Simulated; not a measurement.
Eight cases of atomisation energy with Al to Br (electronic energies, kcal/mol), geometries: B3LYP-D3(BJ)/def2-TZVP. Functionals by the program in def2-TZVPD; columns hold the difference against the high level (AFQMC by cisd_afqmc): A = CCSD(T)/CBS(cc-pV(Q+d)Z,cc-pV(5+d)Z) + [CCSDT(Q) - CCSD(T)]/cc-pV(D+d)Z + core + X2C; B = CCSD(T)/CBS(cc-pV(T+d)Z,cc-pV(Q+d)Z) + [CCSDT(Q) - CCSD(T)]/cc-pV(D+d)Z + core + X2C; C = CCSD(T)/CBS(cc-pVQZ,cc-pV5Z) + [CCSDT(Q) - CCSD(T)]/cc-pV5Z + [CCSDTQ - CCSDT(Q)]/cc-pVTZ; D = CCSD(T)/CBS(cc-pVQZ,cc-pV5Z) + [CCSDT(Q) - CCSD(T)]/cc-pVDZ; E = CCSD(T)/CBS(def2-TZVPP,def2-QZVPP) + [CCSDT(Q) - CCSD(T)]/def2-SVP. The cases were drawn at random from those of this class that have a high level and all functionals, leaving out states under which another spin lies or may lie. Left out are anions, K, Ca, elements past Kr, ionisation of Li, Na and Mg, pi-pi* triplets of linear molecules and other triplets made from a closed-shell parent. Runs that doubt their state, and full CI more than 15 mEh from coupled cluster, are set aside; a case stays where another high level and all functionals remain. AFQMC serves as high level only in triple zeta or larger, with a steady walk, a bar under 0.8 kcal/mol and agreement with other high levels or trials where they ran; where none ran, an unstable determinant or (outside 3d species) a high T1 diagnostic also bars it, so strongly correlated cases are thinned. No case was kept or dropped by the size of a functional's miss. Each difference is the functional minus the high level; affinities count positive where energy is released, gaps as the second state minus the first. UHF or UKS for unpaired electrons; spin-orbit terms are left out. Cores are frozen in correlated methods (noble-gas shells, and filled d and f shells in the p block). Rows without X2C or -DK are non-relativistic. CBS(X,Y): correlation extrapolated as X^-3, Hartree-Fock from the larger set (Q,5: extrapolated as (X+1)exp(-9√X)). A bracket is a step between two methods taken in the basis named. The functionals are non-relativistic, so their misses hold any scalar relativity. '+ core + X2C': CCSD(T) terms for core correlation (cc-pwCVTZ, 1s frozen past Ne) and scalar relativity (cc-pVTZ-DK). For partners of very few electrons the exact lower level stands in for a higher one. Spin-orbit terms, left out, reach several kcal/mol for Br and I, and more for heavier atoms.

| case | level | value |
|---|---|---|
| C2H3ClF2 (2-chloro-1,1-difluoroethane, SMILES FC(F)CCl) | B | 715.3 |
| SiH2Cl2 (SMILES Cl[SiH2]Cl) | A | 357.3 |
| CBr3Cl (SMILES ClC(Br)(Br)Br) | E | 276.3 |
| CH5Si (SMILES C[SiH2], doublet) | A | 531.1 |
| C2H6S (ethanethiol, SMILES SCC) | B | 771.3 |
| SiN2H5Cl (SMILES N[SiH](N)Cl) | B | 741.2 |
| HSe (SMILES [SeH], doublet) | C | 78.0 |
| C2H2BrF (SMILES F/C=C\Br) | D | 536.7 |

Q: Predict the difference of PBE, r2SCAN, PBE0 for each case and sum up.

A: 
```
case                                                      PBE  r2SCAN   PBE0
-------------------------------------------------------  ----  ------  -----
C2H3ClF2 (2-chloro-1,1-difluoroethane, SMILES FC(F)CCl)  19.5     0.6    0.0
SiH2Cl2 (SMILES Cl[SiH2]Cl)                              -6.6    -1.0   -7.5
CBr3Cl (SMILES ClC(Br)(Br)Br)                            19.3     6.1    3.5
CH5Si (SMILES C[SiH2], doublet)                          -0.9     2.4   -2.7
C2H6S (ethanethiol, SMILES SCC)                           5.2    -2.8   -2.7
SiN2H5Cl (SMILES N[SiH](N)Cl)                             0.8    -9.0  -11.8
HSe (SMILES [SeH], doublet)                               0.8     1.2   -0.7
C2H2BrF (SMILES F/C=C\Br)                                22.7     4.6    5.1
```
PBE: mean +7.6, mean absolute 9.5, median absolute 5.9, largest +22.7; r2SCAN: mean +0.3, mean absolute 3.5, median absolute 2.6, largest -9.0; PBE0: mean -2.1, mean absolute 4.2, median absolute 3.1, largest -11.8 kcal/mol. PBE lies above in 6 and below in 2 of the eight.
